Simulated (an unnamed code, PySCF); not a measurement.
Species: C2H10N2O2Si, charge 0, multiplicity 1. 
Structure (B3LYP-D3(BJ)/def2-TZVP (unnamed code) minimum search):
```xyz
17

Si     0.0834    -0.4969    -0.0089
O     -1.0030     0.3066    -0.9515
C     -2.0390     1.1067    -0.4142
O      0.8535     0.5838     0.9675
C      1.5685     1.6964     0.4645
N      1.0299    -1.2897    -1.1761
N     -0.5456    -1.5954     1.1243
H     -2.6340     1.4960    -1.2409
H     -2.6910     0.5223     0.2427
H     -1.6402     1.9502     0.1584
H      2.3717     1.3801    -0.2086
H      2.0087     2.2294     1.3078
H      0.9129     2.3830    -0.0806
H      1.7606    -1.9380    -0.9414
H      1.0371    -1.0088    -2.1411
H     -0.6384    -1.3662     2.0984
H     -1.0260    -2.4382     0.8628
```
Charge 0, spin multiplicity 1.


Quantity: enthalpy of formation at 298 K (from the atomisation energy, B3LYP-D3(BJ)/def2-TZVP harmonic zero-point and thermal terms from the unnamed code, and the atoms' enthalpies of formation in the G2/97 table, which holds older values for B and Si; no spin-orbit terms, and no core term in the frozen-core levels), in kcal/mol. Correlated levels leave the core frozen unless marked. Open shells are spin-unrestricted. Spin-orbit coupling is left out. No relativistic terms. The coupled-cluster limit lacks core correlation, which all-electron functionals hold. CBS marks a two-point X^-3 extrapolation of the correlation energy; Hartree-Fock from the larger set. [CCSD(T)-MP2]/basis is that difference in the basis named.

```
level                                                                 program  enthalpy of formation at 298 K (kcal/mol)  minus last row
-------------------------------------------------------------  --------------  -----------------------------------------  --------------
HF-D3(BJ)/def2-TZVPD                                            PySCF + dftd3                                      214.0           406.2
PBE-D3(BJ)/def2-TZVPD                                         unnamed + dftd3                                     -210.2           -18.0
PBE-D4/def2-TZVPD                                             unnamed + dftd4                                     -210.6           -18.4
BLYP-D4/def2-TZVPD                                            unnamed + dftd4                                     -187.1             5.1
r2SCAN-D3(BJ)/def2-TZVPD                                      unnamed + dftd3                                     -181.1            11.1
PBE0-D3(BJ)/def2-TZVPD                                        unnamed + dftd3                                     -179.2            13.0
TPSSh/def2-TZVPD                                                        PySCF                                     -171.5            20.7
M06-2X/def2-TZVPD                                                       PySCF                                     -190.8             1.4
CAM-B3LYP-D4/def2-TZVPD                                       unnamed + dftd4                                     -197.1            -4.9
LC-wPBE/def2-TZVPD                                                    unnamed                                     -177.6            14.6
wB97M-V/def2-TZVPD                                                    unnamed                                     -190.6             1.6
wB97X-V/def2-TZVPD                                                    unnamed                                     -190.1             2.1
B2GP-PLYP-D4/def2-TZVPD                                       unnamed + dftd4                                     -164.2            28.0
PBE-QIDH/def2-TZVPD                                                   unnamed                                     -161.4            30.8
RI-MP2/cc-pV(T+d)Z                                                    unnamed                                     -165.9            26.3
CCSD/STO-3G                                                           unnamed                                      -12.8           179.4
CCSD/6-31G                                                            unnamed                                      133.9           326.1
CCSD/aug-cc-pV(D+d)Z                                                  unnamed                                      -48.6           143.6
CCSD(T)/6-31G                                                         unnamed                                      126.0           318.2
CCSD(T)/cc-pV(D+d)Z                                                   unnamed                                      -33.2           159.0
RI-MP2/CBS(cc-pV(T+d)Z,cc-pV(Q+d)Z)+[CCSD(T)-MP2]/cc-pV(D+d)Z         unnamed                                     -192.2             0.0
```
